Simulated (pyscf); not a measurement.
`[GeH4]` + `[BH3]` → `[GeH4]` + `[BH3]` (four-centre exchange; singlet surface; Ge–H, B–H broken, Ge–H, B–H formed). Single points on ωB97X-D3(BJ)/def2-SVP structures (PySCF, gas phase). MP2 and CC: frozen core, UHF for open shells. ΔMP2 is the change of the MP2 total energy from the triple- to the quadruple-zeta basis. Energies in kJ/mol from the separated reactants.

```json
[
 {"level": "ωB97X-D3(BJ)/def2-TZVP", "barrier": "-32.2", "reaction energy": "0.0"},
 {"level": "PBE/def2-TZVP", "barrier": "-56.8", "reaction energy": "0.0"},
 {"level": "B3LYP-D3(BJ)/def2-TZVP", "barrier": "?", "reaction energy": "0.0"},
 {"level": "ωB97M-D3(BJ)/def2-TZVP", "barrier": "-27.3", "reaction energy": "0.0"},
 {"level": "HF/def2-TZVP", "barrier": "58.2", "reaction energy": "0.0"},
 {"level": "MP2/def2-QZVPP", "barrier": "-27.1", "reaction energy": "0.0"},
 {"level": "CCSD(T)/def2-TZVPP + ΔMP2(QZVPP)", "barrier": "?", "reaction energy": "0.0"}
]
```

Q: Some entries are withheld; supply them.

A: 
- B3LYP-D3(BJ)/def2-TZVP, barrier: -23.1
- CCSD(T)/def2-TZVPP + ΔMP2(QZVPP), barrier: -23.0

On the reactant side the descent ends in an adduct with a B–Ge, B–H contact, 42.4 kJ/mol under the separated species and 10.2 kJ/mol under the saddle at ωB97X-D3(BJ)/def2-TZVP. On the product side the descent ends in an adduct with a B–Ge, B–H contact, 42.4 kJ/mol under the separated species and 10.2 kJ/mol under the saddle at ωB97X-D3(BJ)/def2-TZVP. At ωB97X-D3(BJ), B3LYP-D3(BJ), ωB97M-D3(BJ), MP2, CCSD(T) the saddle lies under the separated reactants, which points to a path from their complex (located at ωB97X-D3(BJ) alone). At PBE this geometry also lies under the separated species; without the adduct's energy at PBE, that doesn't tell whether a barrier from the adduct remains there. At ωB97X-D3(BJ), B3LYP-D3(BJ), ωB97M-D3(BJ), MP2, CCSD(T) the saddle lies under the separated products, which points to a path from their complex (located at ωB97X-D3(BJ) alone). What is counted as formed (B–H) is already present as a longer contact in the reactant adduct; forming that adduct is a step of its own. What is counted as broken (B–H) persists as a longer contact in the product adduct; parting that adduct is a step of its own. One saddle was located; it need not be the lowest between these sides. The CCSD(T) − MP2 part came from the unnamed code, without density fitting, on the same reference. The frozen core leaves the outer d or s,p core shells of the metals and heavy elements correlated in the MP2 and CC values, and def2-TZVPP describes them poorly, which can shift differences by a few kcal/mol. Elements up to Kr have no core potential and no relativistic terms here.
